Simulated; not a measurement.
**Reading a saddle point**

A first-order saddle point of CH₇AlO, singlet, PBE0-D4/def2-TZVP, with one imaginary mode of 1237i cm⁻¹:

```xyz
10
angstrom
Al -0.7330 0.2707 -0.7537
C 0.5910 -0.9419 0.3745
H -0.0325 0.8002 -2.0779
H -2.1852 -0.3577 -0.7363
H 0.2357 0.4498 0.7512
O -0.4071 1.4485 0.6732
H 0.5865 -1.5980 -0.5119
H 1.6541 -0.7759 0.5709
H 0.1649 -1.5299 1.1892
H 0.1256 2.2340 0.5208
```

Basis: def2-TZVPP and def2-QZVPP; cores frozen in the correlated methods. Extrapolation: Hartree–Fock as exp(−7.88 √X), correlation as X^−2.97.

Problem. Which contacts change along the imaginary mode, and what lies on either side? (Judge from chemistry; the calculation decides.)

Solution. Computed: The step is CH₅Al ([CH3][AlH2]) + H₂O → AlH₃O ([OH][AlH2]) + CH₄, with the molecules in contact on both sides. Shortening one way: Al1–O6, C2–H5; lengthening the same way: Al1–C2, H5–O6.
| pair | one side (Å) | saddle (Å) | other side (Å) |
| --- | --- | --- | --- |
| Al1–O6 | 2.04 | 1.88 | 1.70 |
| C2–H5 | 2.87 | 1.48 | 1.09 |
| Al1–C2 | 1.97 | 2.12 | 2.95 |
| H5–O6 | 0.96 | 1.19 | 2.70 |

Problem. Which side is lower, and how far does the saddle lie above each? (An estimate is asked for; the value comes from the calculation.)

Solution. By the calculation: The side with Al1–O6, C2–H5 short is lower by 17.99 kcal/mol; the saddle lies 36.09 kcal/mol above it and 18.10 kcal/mol above the other (CCSD(T) at an estimated basis limit (MP2 extrapolated from triple and quadruple zeta, plus CCSD(T) − MP2 in triple zeta); electronic energies).

T1 diagnostic: at most 0.012.

The step is the kind of ligand exchange by which a precursor binds to a hydroxyl group, or is hydrolysed, in atomic layer deposition of oxides.

Labels in which every atom is bracketed show which atoms are joined, not bond orders.

For scale, one of the runs: CCSD(T)/def2-TZVPP, 202 basis functions, launched by `dft run in.yaml --threads 2 --pin off --events-out ev --progress --plain --max-ram 4352MiB`. The run took 63 s on 2 CPU threads of an Arm Neoverse V1 (shared host), with 2.5 GiB of host memory at its peak.
